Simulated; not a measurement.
Reaction: CH3O (SMILES C[O], doublet) → CH3O (SMILES [CH2]O, doublet)
Each species at its own B3LYP-D3(BJ)/def2-TZVP minimum.

Total energies in hartree. Radicals and triplets start from unrestricted determinants; spin-orbit coupling is neglected. Correlated methods leave the cores frozen. No relativity.

| species | HF/aug-cc-pVTZ | CCSD(T)/aug-cc-pVTZ | HF/aug-cc-pVQZ | CCSD(T)/aug-cc-pVQZ | CCSD(T)/aug-cc-pVDZ | CCSDT(Q)/aug-cc-pVDZ |
|---|---|---|---|---|---|---|
| 1: CH3O (SMILES C[O], doublet) | -114.46792 | -114.88495 | -114.47512 | -114.91387 | -114.78440 | -114.78573 |
| 2: CH3O (SMILES [CH2]O, doublet) | -114.46541 | -114.89884 | -114.47287 | -114.92881 | -114.79658 | -114.79793 |

Problem. Work out the isomerisation energy (enthalpy at 298 K, B3LYP-D3(BJ) rigid-rotor harmonic-oscillator terms) in kJ/mol: take Hartree-Fock from aug-cc-pVQZ, extrapolate the CCSD(T) correlation energy as X^-3 (X = 3, 4), and add CCSDT(Q) - CCSD(T) in aug-cc-pVDZ. The further terms named in the bracket sum to +0.00134 hartree. 1 hartree = 2625.5 kJ/mol.

Solution. 
Species 1: correlation (64·(-0.43875) - 27·(-0.41703))/37 = -0.45460; step -0.00133; E1 = -114.47512 + (-0.45460) + (-0.00133) = -114.93105
Species 2: correlation (64·(-0.45594) - 27·(-0.43343))/37 = -0.47237; step -0.00135; E2 = -114.47287 + (-0.47237) + (-0.00135) = -114.94659
-1·E1 +1·E2 +0.00134 = -0.01420 hartree = -37.3 kJ/mol.
